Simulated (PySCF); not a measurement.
**SiH2 (SMILES [H][Si][H]): NEVPT2(6,6)/SBKJC (core potential)**

What is the energy change on altering one bond length of SiH2 at NEVPT2(6,6)/SBKJC (core potential)? Input form: a Python script.

The results are computed with PySCF 2.14.0.

9 further runs of the same task are left out: 9 set aside as unsound or not needed.

### 1 Starting point

SiH2: 3 atoms, total charge 0, spin state singlet. As SMILES, `[H][Si][H]`. The shape is that of a GFN2-xTB optimisation.

Bond lengths: Si1–H2 1.486 Å, Si1–H3 1.485 Å. Angles: H2–Si1–H3 97.1°.

### 2 A single-point energy at NEVPT2(6,6)/SBKJC (core potential)

The input, calc.py:

```python
import numpy
from pyscf import gto, scf, mp, mcscf, mrpt

mol = gto.M(
    atom=[
    ('Si', (0.005220, -0.008160, -0.655700)),
    ('H', (1.110230, -0.020010, 0.337410)),
    ('H', (-1.115450, 0.028170, 0.318290)),
],
    verbose=4,
    max_memory=1860,
    basis='sbkjc',
    ecp={'Si': 'sbkjc'},
    charge=0,
)

calc0 = mol.RHF()
calc0.conv_tol = 1e-10
calc0.kernel()
if not calc0.converged:
    calc0 = calc0.newton().run(calc0.mo_coeff, calc0.mo_occ)

pt = mp.MP2(scf.addons.convert_to_uhf(calc0)).run()
noons, natorbs = mcscf.addons.make_natural_orbitals(pt)
print('natural occupations', numpy.round(noons[:40], 4))
cas = mcscf.CASSCF(calc0, 6, 6)
cas.fix_spin_(ss=0.0)
cas.natorb = True
cas.kernel(natorbs)
e_pt2 = mrpt.NEVPT(cas).kernel()
energy = cas.e_tot + e_pt2
print('E(%s) = %.9f' % ('NEVPT2', energy))
```

The run is started by

```console
$ OMP_NUM_THREADS=1 python calc.py
```

What it wrote:

```text
PySCF version 2.14.0

[INPUT] num. atoms = 3
[INPUT] num. electrons = 6
[INPUT] charge = 0
[INPUT] spin (= nelec alpha-beta = 2S) = 0
[INPUT] symmetry False subgroup None
[INPUT] Mole.unit = angstrom
[INPUT] Symbol           X                Y                Z      unit          X                Y                Z       unit  Magmom
[INPUT]  1 Si     0.005220000000  -0.008160000000  -0.655700000000 AA    0.009864370370  -0.015420165176  -1.239093419877 Bohr   0.0
[INPUT]  2 H      1.110230000000  -0.020010000000   0.337410000000 AA    2.098030635276  -0.037813419753   0.637612491689 Bohr   0.0
[INPUT]  3 H     -1.115450000000   0.028170000000   0.318290000000 AA   -2.107895005646   0.053233584929   0.601480928188 Bohr   0.0

nuclear repulsion = 3.08755062536756
number of shells = 8
number of NR pGTOs = 22
number of NR cGTOs = 12
basis = sbkjc
ecp = {'Si': 'sbkjc'}

[... 33 lines left out ...]
converged SCF energy = -4.79532799448835
[... 32 lines left out ...]
sorting_mo_energy = False
[... 18 lines left out ...]
1-step CASSCF converged in   2 macro ( 16 JK   5 micro) steps
[... 2 lines left out ...]
Natural orbital (expansion on meta-Lowdin AOs) in CAS space
[... 29 lines left out ...]
CASSCF energy = -4.83989990603651
[... 6 lines left out ...]
Natural orbital (expansion on meta-Lowdin AOs) in CAS space
[... 37 lines left out ...]
Nevpt2 Energy = -0.009340415796219
E(NEVPT2) = -4.849240322
```

It took 0.9 s on 1 thread of Arm Neoverse V2, shared host; peak memory 0.13 GiB.

### 3 The distorted shape at the same level

The input, run.py:

```python
import numpy
from pyscf import gto, scf, mp, mcscf, mrpt

system = gto.M(
    atom='''
Si     0.565533    -0.026324    -1.142676
H      1.670543    -0.038174    -0.149566
H     -1.115450     0.028170     0.318290
''',
    basis='sbkjc',
    ecp={'Si': 'sbkjc'},
    max_memory=1860,
    verbose=3,
)

mf = scf.RHF(system)
mf.conv_tol = 1e-10
mf.kernel()
if not mf.converged:
    mf = mf.newton().run(mf.mo_coeff, mf.mo_occ)

pt = mp.MP2(scf.addons.convert_to_uhf(mf)).run()
noons, natorbs = mcscf.addons.make_natural_orbitals(pt)
print('natural occupations', numpy.round(noons[:40], 4))
cas = mcscf.CASSCF(mf, 6, 6)
cas.fix_spin_(ss=0.0)
cas.natorb = True
cas.kernel(natorbs)
e_pt2 = mrpt.NEVPT(cas).kernel()
etot = cas.e_tot + e_pt2
print('Final energy', etot)
```

The run is started by

```console
$ OMP_NUM_THREADS=1 python run.py
```

What it wrote:

```text
converged SCF energy = -4.73920270689249
E(UMP2) = -4.78755768511094  E_corr = -0.0483549782184483
E(SCS-UMP2) = -4.79570149238054  E_corr = -0.056498785488047
natural occupations [1.9873e+00 1.9783e+00 1.9598e+00 4.0400e-02 1.3500e-02 1.2400e-02
 3.7000e-03 2.3000e-03 1.1000e-03 7.0000e-04 3.0000e-04 2.0000e-04]
CASSCF energy = -4.80505158409847
CASCI E = -4.80505158409847  E(CI) = -7.36712599951596  S^2 = 0.0000000
Sr    (-1)',   E = -0.00500733493922
Si    (+1)',   E = -0.00000000000000
Sijrs (0)  ,   E = 0.00000000000000
Sijr  (+1) ,   E = -0.00000000000000
Srsi  (-1) ,   E = -0.00000000000000
Srs   (-2) ,   E = -0.00357935417653
Sij   (+2) ,   E = 0.00000000000000
Sir   (0)' ,   E = -0.00000000000000
Nevpt2 Energy = -0.008586689115752
Final energy -4.813638273214224
```

Wall time 1 s (1 thread of Arm Neoverse V2, shared host); peak memory 0.13 GiB.

### 4 Results

Level: NEVPT2(6,6)/SBKJC (core potential).

| quantity | value |
| --- | --- |
| first shape: total energy | -4.84924 Eh |
| first shape: dipole moment (Hartree–Fock density) | 1.48 D |
| first shape: HOMO energy (Hartree–Fock orbitals) | -8.79 eV |
| first shape: LUMO energy (Hartree–Fock orbitals) | -0.02 eV |
| first shape: HOMO–LUMO gap (Hartree–Fock orbitals) | 8.77 eV |
| distorted shape: total energy | -4.81364 Eh |
| distorted shape: dipole moment (Hartree–Fock density) | 1.68 D |
| distorted shape: HOMO energy (Hartree–Fock orbitals) | -8.84 eV |
| distorted shape: LUMO energy (Hartree–Fock orbitals) | -0.40 eV |
| distorted shape: HOMO–LUMO gap (Hartree–Fock orbitals) | 8.44 eV |
| energy change with the Si1–H3 bond stretched from 1.485 to 2.228 Å | 0.969 eV |

**Reading.** With the Si1–H3 bond stretched from 1.485 to 2.228 Å the energy rises by 0.97 eV (22.3 kcal/mol). The first shape isn't relaxed at this level, so the change isn't measured from a minimum. 
